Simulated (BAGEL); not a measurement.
**SiH3 (silyl radical) at CASPT2(7,7)/cc-pVTZ (density fitting with qzvpp-jkfit)**

What is the vertical ionisation energy of SiH3 (silyl radical) at CASPT2(7,7)/cc-pVTZ (density fitting with qzvpp-jkfit)? 

The calculation is run with BAGEL 1.2.2.

### 1 The molecule

SiH3: 4 atoms, total charge 0, spin state doublet. SMILES: `[SiH3]`. The shape is that of a GFN2-xTB optimisation.

Bond lengths: Si1–H2 1.449 Å, Si1–H3 1.449 Å, Si1–H4 1.448 Å. Angles: H2–Si1–H3 115.4°, H2–Si1–H4 115.4°, H3–Si1–H4 115.3°.

### 2 The energy at CASPT2(7,7)/cc-pVTZ (density fitting with qzvpp-jkfit)

caspt2.json

```json
{ "bagel": [

{
  "title": "molecule",
  "basis": "cc-pvtz.json",
  "df_basis": "qzvpp-jkfit",
  "angstrom": true,
  "geometry": [
    { "atom": "Si", "xyz": [       0.206560,      -0.018900,      -0.115090 ] },
    { "atom": "H", "xyz": [       0.587110,       0.661780,       1.105640 ] },
    { "atom": "H", "xyz": [      -0.194960,      -1.401590,       0.043390 ] },
    { "atom": "H", "xyz": [      -0.598710,       0.758710,      -1.033940 ] }
  ]
},

{
  "title": "hf",
  "charge": 1
},

{
  "title": "casscf",
  "nstate": 1,
  "nact": 7,
  "nclosed": 5,
  "nspin": 1,
  "maxiter": 200,
  "natocc": true
},

{
  "title": "print",
  "file": "orbitals.molden",
  "orbitals": true
},

{
  "title": "smith",
  "method": "caspt2",
  "ms": true,
  "xms": true,
  "sssr": true,
  "shift": 0.0,
  "ncore": 5
}

]}
```

The basis set cc-pVTZ is read from a file made from the Basis Set Exchange's data (not shown).

The run is started by

```
$ BAGEL_NUM_THREADS=1 BAGEL caspt2.json > caspt2.out
```

Standard output:

```text
* using 1 threads per process

  ===============================================================
  ===============================================================

  *** Geometry ***

  { "atom" : "Si", "xyz" : [      0.390342,     -0.035716,     -0.217489 ] },
  { "atom" : "H", "xyz" : [      1.109477,      1.250583,      2.089357 ] },
  { "atom" : "H", "xyz" : [     -0.368421,     -2.648621,      0.081995 ] },
  { "atom" : "H", "xyz" : [     -1.131398,      1.433754,     -1.953863 ] },

  Number of auxiliary basis functions:      182

  Since a DF basis is specified, we compute 2- and 3-index integrals:
    o Being stored without compression. Storage requirement is 0.008 GB

  Number of basis functions:       76
  Number of electrons      :       17

    * METHOD: MOLECULE                             0.03

  *** RHF ***

  === Nuclear Repulsion ===
    15.9928686370

      * DIIS with orbital gradients will be used.

  === RHF iteration (cc-pvtz.json) ===
      0       -290.29665769          0.01197786           0.00
      1       -290.34318831          0.00286289           0.00
      2       -290.34579820          0.00056902           0.00
      3       -290.34588402          0.00008300           0.00
      4       -290.34588652          0.00002086           0.00
      5       -290.34588668          0.00000197           0.00
      6       -290.34588668          0.00000016           0.00
      7       -290.34588668          0.00000004           0.00
      8       -290.34588668          0.00000001           0.00
    * SCF iteration converged.

    * Permanent dipole moment:
           (   -0.329374,     0.030172,     0.183313) a.u.

    * METHOD: HF                                   0.05

  ---------------------------
      CASSCF calculation
  ---------------------------

    * nstate   :      1
    * nclosed  :      5
    * nact     :      7
    * nvirt    :     64
  === CASSCF iteration (cc-pvtz.json) ===

    * Using the second-order algorithm

      0  0      -290.63023569     1.21e-02      0.01

      1  0      -290.65894279     1.72e-03      0.03

      2  0      -290.67245664     9.55e-04      0.03

      3  0      -290.67576080     4.86e-04      0.03

      4  0      -290.67666369     4.78e-04      0.03

      5  0      -290.67690945     3.13e-04      0.03

      6  0      -290.67697043     1.71e-04      0.03

      7  0      -290.67698454     8.62e-05      0.03

      8  0      -290.67698771     4.20e-05      0.03

      9  0      -290.67698842     2.02e-05      0.03

     10  0      -290.67698858     9.67e-06      0.04

     11  0      -290.67698861     4.63e-06      0.03

     12  0      -290.67698862     2.21e-06      0.03

     13  0      -290.67698862     1.06e-06      0.03

     14  0      -290.67698862     5.07e-07      0.04

     15  0      -290.67698862     2.43e-07      0.03

     16  0      -290.67698862     1.16e-07      0.03

     17  0      -290.67698862     5.57e-08      0.03

     18  0      -290.67698862     2.67e-08      0.03

     19  0      -290.67698862     1.28e-08      0.03

     20  0      -290.67698862     6.09e-09      0.02

    * Second-order optimization converged. *

     guess   0:   closed 111....              open ...1...

  === FCI iteration ===

      0  0      -290.63434565     7.01e-03      0.00
      1  0      -290.67568355     1.55e-03      0.00
      2  0      -290.67692814     3.26e-04      0.00
      3  0      -290.67698545     6.77e-05      0.00
      4  0      -290.67698842     1.80e-05      0.00
      5  0      -290.67698861     4.43e-06      0.00
      6  0      -290.67698862     9.74e-07      0.00
      7  0      -290.67698862     2.82e-07      0.00
      8  0      -290.67698862     4.94e-08      0.00
      9  0      -290.67698862     1.05e-08      0.00
     10  0      -290.67698862     2.43e-09      0.00
     11  0      -290.67698862     5.79e-10      0.00
     12  0      -290.67698862     1.36e-10      0.00
     13  0 *    -290.67698862     3.37e-11      0.00

     * ci vector, state   0, <S^2> = 0.7500
       222a...    -0.9843939883
       22.a2..    -0.0500988969

    * METHOD: CASSCF                               0.67

    * METHOD: PRINT                                0.01

  === SMITH program ===

    * freezing 5 orbitals

    * Approximate memory requirement for SMITH calulation per MPI process:
      o Storage requirement for T-amplitude, lambda, and residual is 0.00 GB
      o Storage requirement for MO integrals is 0.00 GB
    * Calculating and saving rdm4f

    * Zeroth order energy : state  0       -3.4378868643

    * CASPT2 iteration is performed using redundant basis

      ---- iteration ----

        0    -0.08680139     0.00608174      0.03
        1    -0.08811887     0.00099989      0.03
        2    -0.08818076     0.00015913      0.03
        3    -0.08818174     0.00002584      0.03
        4    -0.08818179     0.00000445      0.03
        5    -0.08818179     0.00000068      0.03

      -------------------

    * CASPT2 energy : state  0     -290.7651704098
        reference weight              0.9618105588

    * METHOD: SMITH                                0.37

  ===============================================================
```

It took 1.3 s on 1 thread of AMD EPYC 9R45 (Zen 5), shared host; peak memory 0.091 GiB.

### 3 The singlet cation, same level

job.json

```json
{ "bagel" : [

{
  "title" : "molecule",
  "basis" : "cc-pvtz.json",
  "df_basis" : "qzvpp-jkfit",
  "angstrom" : true,
  "geometry" : [
    { "atom" : "Si", "xyz" : [    0.206560,   -0.018900,   -0.115090 ] },
    { "atom" : "H", "xyz" : [    0.587110,    0.661780,    1.105640 ] },
    { "atom" : "H", "xyz" : [   -0.194960,   -1.401590,    0.043390 ] },
    { "atom" : "H", "xyz" : [   -0.598710,    0.758710,   -1.033940 ] }
  ]
},
{ "title" : "hf", "charge" : 1 },
{ "title" : "casscf", "nstate" : 1, "nact" : 7, "nclosed" : 5, "charge" : 1, "maxiter" : 200, "natocc" : true },
{ "title" : "print", "file" : "orbitals.molden", "orbitals" : true },
{ "title" : "smith", "method" : "caspt2", "ms" : true, "xms" : true, "sssr" : true, "shift" : 0.0, "ncore" : 5 }

]}
```

The basis set cc-pVTZ is read from a file made from the Basis Set Exchange's data (not shown).

The run is started by

```
$ BAGEL_NUM_THREADS=1 BAGEL job.json > job.out
```

Standard output:

```text
* using 1 threads per process

  ===============================================================
  ===============================================================

  *** Geometry ***

  { "atom" : "Si", "xyz" : [      0.390342,     -0.035716,     -0.217489 ] },
  { "atom" : "H", "xyz" : [      1.109477,      1.250583,      2.089357 ] },
  { "atom" : "H", "xyz" : [     -0.368421,     -2.648621,      0.081995 ] },
  { "atom" : "H", "xyz" : [     -1.131398,      1.433754,     -1.953863 ] },

  Number of auxiliary basis functions:      182

  Since a DF basis is specified, we compute 2- and 3-index integrals:
    o Being stored without compression. Storage requirement is 0.008 GB

  Number of basis functions:       76
  Number of electrons      :       17

    * METHOD: MOLECULE                             0.02

  *** RHF ***

  === Nuclear Repulsion ===
    15.9928686370

      * DIIS with orbital gradients will be used.

  === RHF iteration (cc-pvtz.json) ===
      0       -290.29665769          0.01197786           0.00
      1       -290.34318831          0.00286289           0.00
      2       -290.34579820          0.00056902           0.00
      3       -290.34588402          0.00008300           0.00
      4       -290.34588652          0.00002086           0.00
      5       -290.34588668          0.00000197           0.00
      6       -290.34588668          0.00000016           0.00
      7       -290.34588668          0.00000004           0.00
      8       -290.34588668          0.00000001           0.00
    * SCF iteration converged.

    * Permanent dipole moment:
           (   -0.329374,     0.030172,     0.183313) a.u.

    * METHOD: HF                                   0.05

  ---------------------------
      CASSCF calculation
  ---------------------------

    * nstate   :      1
    * nclosed  :      5
    * nact     :      7
    * nvirt    :     64
  === CASSCF iteration (cc-pvtz.json) ===

    * Using the second-order algorithm

      0  0      -290.35858578     1.35e-03      0.01

      1  0      -290.38679832     2.10e-03      0.03

      2  0      -290.39416536     4.80e-04      0.03

      3  0      -290.39599973     4.38e-04      0.03

      4  0      -290.39643933     2.53e-04      0.03

      5  0      -290.39652681     1.06e-04      0.03

      6  0      -290.39655353     5.20e-05      0.03

      7  0      -290.39663522     1.02e-04      0.03

      8  0      -290.39717773     2.82e-04      0.03

      9  0      -290.39898333     4.57e-04      0.03

     10  0      -290.39989528     2.08e-04      0.04

     11  0      -290.39998339     7.71e-05      0.04

     12  0      -290.39999248     2.97e-05      0.04

     13  0      -290.39999498     1.33e-05      0.04

     14  0      -290.39999652     8.26e-06      0.04

     15  0      -290.39999770     6.51e-06      0.04

     16  0      -290.39999862     5.59e-06      0.03

     17  0      -290.39999936     4.92e-06      0.04

     18  0      -290.39999995     4.37e-06      0.03

     19  0      -290.40000041     3.88e-06      0.03

     20  0      -290.40000078     3.46e-06      0.03

     21  0      -290.40000107     3.08e-06      0.03

     22  0      -290.40000130     2.74e-06      0.03

     23  0      -290.40000149     2.44e-06      0.03

     24  0      -290.40000163     2.17e-06      0.03

     25  0      -290.40000175     1.93e-06      0.03

     26  0      -290.40000184     1.71e-06      0.03

     27  0      -290.40000191     1.53e-06      0.03

     28  0      -290.40000197     1.36e-06      0.03

     29  0      -290.40000201     1.21e-06      0.03

     30  0      -290.40000205     1.07e-06      0.03

     31  0      -290.40000208     9.56e-07      0.03

     32  0      -290.40000210     8.50e-07      0.03

     33  0      -290.40000212     7.57e-07      0.03

     34  0      -290.40000213     6.73e-07      0.03

     35  0      -290.40000214     5.98e-07      0.03

     36  0      -290.40000215     5.32e-07      0.03

     37  0      -290.40000216     4.73e-07      0.03

     38  0      -290.40000217     4.21e-07      0.03

     39  0      -290.40000217     3.75e-07      0.03

     40  0      -290.40000217     3.33e-07      0.03

     41  0      -290.40000218     2.97e-07      0.03

     42  0      -290.40000218     2.64e-07      0.03

     43  0      -290.40000218     2.35e-07      0.04

     44  0      -290.40000218     2.09e-07      0.04

     45  0      -290.40000218     1.86e-07      0.04

     46  0      -290.40000218     1.65e-07      0.04

     47  0      -290.40000218     1.47e-07      0.04

     48  0      -290.40000218     1.31e-07      0.04

     49  0      -290.40000218     1.17e-07      0.04

     50  0      -290.40000219     1.04e-07      0.03

     51  0      -290.40000219     9.23e-08      0.03

     52  0      -290.40000219     8.21e-08      0.03

     53  0      -290.40000219     7.30e-08      0.03

     54  0      -290.40000219     6.50e-08      0.03

     55  0      -290.40000219     5.78e-08      0.03

     56  0      -290.40000219     5.15e-08      0.03

     57  0      -290.40000219     4.58e-08      0.03

     58  0      -290.40000219     4.07e-08      0.03

     59  0      -290.40000219     3.63e-08      0.03

     60  0      -290.40000219     3.23e-08      0.03

     61  0      -290.40000219     2.87e-08      0.03

     62  0      -290.40000219     2.56e-08      0.03

     63  0      -290.40000219     2.28e-08      0.03

     64  0      -290.40000219     2.03e-08      0.03

     65  0      -290.40000219     1.80e-08      0.03

     66  0      -290.40000219     1.61e-08      0.03

     67  0      -290.40000219     1.43e-08      0.03

     68  0      -290.40000219     1.27e-08      0.03

     69  0      -290.40000219     1.13e-08      0.03

     70  0      -290.40000219     1.01e-08      0.03

     71  0      -290.40000219     8.95e-09      0.03

    * Second-order optimization converged. *

     guess   0:   closed 111....              open .......

  === FCI iteration ===

      0  0      -290.34513575     7.88e-03      0.00
      1  0      -290.39770121     1.99e-03      0.00
      2  0      -290.39993235     3.72e-04      0.00
      3  0      -290.39999786     8.36e-05      0.00
      4  0      -290.40000185     2.24e-05      0.00
      5  0      -290.40000217     5.92e-06      0.00
      6  0      -290.40000219     1.33e-06      0.00
      7  0      -290.40000219     2.86e-07      0.00
      8  0      -290.40000219     6.28e-08      0.00
      9  0      -290.40000219     1.51e-08      0.00
     10  0      -290.40000219     4.22e-09      0.00
     11  0      -290.40000219     1.05e-09      0.00
     12  0      -290.40000219     2.37e-10      0.00
     13  0 *    -290.40000219     5.35e-11      0.00

     * ci vector, state   0, <S^2> = -0.0000
       222....    -0.9799737634
       22....2     0.0645140524
       2.22...     0.0624676312
       22...2.     0.0605309145
       2.2.2..     0.0525781224

    * METHOD: CASSCF                               2.36

    * METHOD: PRINT                                0.01

  === SMITH program ===

    * freezing 5 orbitals

    * Approximate memory requirement for SMITH calulation per MPI process:
      o Storage requirement for T-amplitude, lambda, and residual is 0.00 GB
      o Storage requirement for MO integrals is 0.00 GB
    * Calculating and saving rdm4f

    * Zeroth order energy : state  0       -4.9554426936

    * CASPT2 iteration is performed using redundant basis

      ---- iteration ----

        0    -0.05976893     0.00533755      0.03
        1    -0.06060288     0.00087922      0.03
        2    -0.06063571     0.00010583      0.03
        3    -0.06063604     0.00001913      0.03
        4    -0.06063605     0.00000258      0.03
        5    -0.06063605     0.00000050      0.03

      -------------------

    * CASPT2 energy : state  0     -290.4606382389
        reference weight              0.9773349434

    * METHOD: SMITH                                0.37

  ===============================================================
```

It took 3 s on 1 thread of AMD EPYC 9R45 (Zen 5), shared host; peak memory 0.09 GiB.

### 4 Summary of results

Level: CASPT2(7,7)/cc-pVTZ (density fitting with qzvpp-jkfit), 5 core orbitals frozen.

```
                                          quantity          value
                        doublet SiH3: total energy  -290.76517 Eh
                      singlet cation: total energy  -290.46064 Eh
vertical ionisation energy (to the singlet cation)       8.287 eV
```

What this shows: The vertical ionisation energy comes to 8.29 eV (800 kJ/mol). 
